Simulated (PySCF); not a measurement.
Isomers of C4H9NO.

All values: PBE0/pcSseg-1 (PySCF) at GFN2-xTB geometries, gas phase, one conformer each.

Task: Rank by the highest IAO charge on any atom, lowest value first.
A. `[CH2:1]1[CH2:2][O:3][CH2:4][CH2:5][NH:6]1` with N6–C1–C2–O3 -56°, C1–C2–O3–C4 57°, C2–O3–C4–C5 -57°, O3–C4–C5–N6 56°
B. `[CH3:1][CH2:2][CH2:3][C:4]([NH2:5])=[O:6]` with C1–C2–C3–C4 180°, C2–C3–C4–N5 180°, C3–C4–N5–H 0° and 180°
C. `[CH3:1][C:2](=[O:3])[N:4]([CH3:5])[CH3:6]` with C1–C2–N4–C5 -176° (N,N-dimethylacetamide)
D. `[CH3:1][CH2:2][N:3]([CH3:4])[CH:5]=[O:6]` with C1–C2–N3–C4 -79°, C2–N3–C5–O6 -178°
E. `[CH2:1]=[C:2]([CH2:3][NH2:4])[O:5][CH3:6]` with C1–C2–C3–N4 -112°, C2–C3–N4–H -55° and -174°, C1–C2–O5–C6 3°

Result: A (+0.230 e), E (+0.245 e), D (+0.295 e), C (+0.423 e), B (+0.447 e).

Task: Rank by dipole moment, lowest first.
A. `[CH2:1]1[CH2:2][O:3][CH2:4][CH2:5][NH:6]1` with N6–C1–C2–O3 -56°, C1–C2–O3–C4 57°, C2–O3–C4–C5 -57°, O3–C4–C5–N6 56°
B. `[CH3:1][CH2:2][N:3]([CH3:4])[CH:5]=[O:6]` with C1–C2–N3–C4 -79°, C2–N3–C5–O6 -178° (methyl ethyl formamide)
C. `[CH3:1][CH:2]([CH3:3])[C:4]([NH2:5])=[O:6]` with C1–C2–C4–N5 85°, C2–C4–N5–H -177° and 1°
D. `[CH3:1][C:2](=[O:3])[N:4]([CH3:5])[CH3:6]` with C1–C2–N4–C5 -176° (N,N-dimethylacetamide)

Result: A (1.19 D), C (3.71 D), D (3.99 D), B (4.18 D).

Task: Rank by LUMO energy, highest first.
A. `[CH3:1][CH:2]([CH3:3])[C:4]([NH2:5])=[O:6]` with C1–C2–C4–N5 85°, C2–C4–N5–H -177° and 1°
B. `[CH3:1][CH2:2][C:3](=[O:4])[NH:5][CH3:6]` with C1–C2–C3–O4 0°, C2–C3–N5–C6 180° (N-methylpropionamide)
C. `[CH2:1]1[CH2:2][O:3][CH2:4][CH2:5][NH:6]1` with N6–C1–C2–O3 -56°, C1–C2–O3–C4 57°, C2–O3–C4–C5 -57°, O3–C4–C5–N6 56°

Result: C (1.42 eV), B (1.03 eV), A (0.88 eV).

All values together:

```csv
SMILES,μ (D),HOMO (eV),LUMO (eV),lowest IAO charge (e),highest IAO charge (e),lowest Hirshfeld charge (e),highest Hirshfeld charge (e)
C1COCCN1,1.19,-6.12,1.42,-0.413 (N),+0.230 (H),-0.177 (N),+0.102 (H)
CCC(=O)NC,3.68,-7.25,1.03,-0.506 (O),+0.428 (C),-0.280 (O),+0.175 (C)
CCNC(C)=O,3.82,-7.20,0.95,-0.506 (O),+0.435 (C),-0.295 (O),+0.174 (C)
CCN(C)C=O,4.18,-7.03,0.83,-0.494 (O),+0.295 (C),-0.293 (O),+0.124 (C)
CCCC(N)=O,3.66,-7.29,0.95,-0.518 (N),+0.447 (C),-0.289 (O),+0.178 (C)
C=C(CN)OC,1.30,-6.63,0.91,-0.578 (N),+0.245 (H),-0.250 (N),+0.109 (H)
CC(C)C(N)=O,3.71,-7.23,0.88,-0.513 (N),+0.443 (C),-0.291 (O),+0.179 (C)
CC(=O)N(C)C,3.99,-6.85,0.99,-0.513 (O),+0.423 (C),-0.297 (O),+0.171 (C)
```

Conformers: `[CH2:1]1[CH2:2][O:3][CH2:4][CH2:5][NH:6]1` with N6–C1–C2–O3 -56°, C1–C2–O3–C4 57°, C2–O3–C4–C5 -57°, O3–C4–C5–N6 56°; `[CH3:1][CH2:2][C:3](=[O:4])[NH:5][CH3:6]` with C1–C2–C3–O4 0°, C2–C3–N5–C6 180°; `[CH3:1][CH2:2][NH:3][C:4]([CH3:5])=[O:6]` with C1–C2–N3–C4 -113°, C2–N3–C4–C5 177°; `[CH3:1][CH2:2][N:3]([CH3:4])[CH:5]=[O:6]` with C1–C2–N3–C4 -79°, C2–N3–C5–O6 -178°; `[CH3:1][CH2:2][CH2:3][C:4]([NH2:5])=[O:6]` with C1–C2–C3–C4 180°, C2–C3–C4–N5 180°, C3–C4–N5–H 0° and 180°; `[CH2:1]=[C:2]([CH2:3][NH2:4])[O:5][CH3:6]` with C1–C2–C3–N4 -112°, C2–C3–N4–H -55° and -174°, C1–C2–O5–C6 3°; `[CH3:1][CH:2]([CH3:3])[C:4]([NH2:5])=[O:6]` with C1–C2–C4–N5 85°, C2–C4–N5–H -177° and 1°; `[CH3:1][C:2](=[O:3])[N:4]([CH3:5])[CH3:6]` with C1–C2–N4–C5 -176°.

Time and hardware: 8 timed runs behind this (PBE0/pcSseg-1 NMR shielding; inputs of 15 atoms) took 11 to 34 s of wall time each (median 17 s), on one thread of Arm Neoverse V2 (where recorded). Some hosts were shared with other jobs.
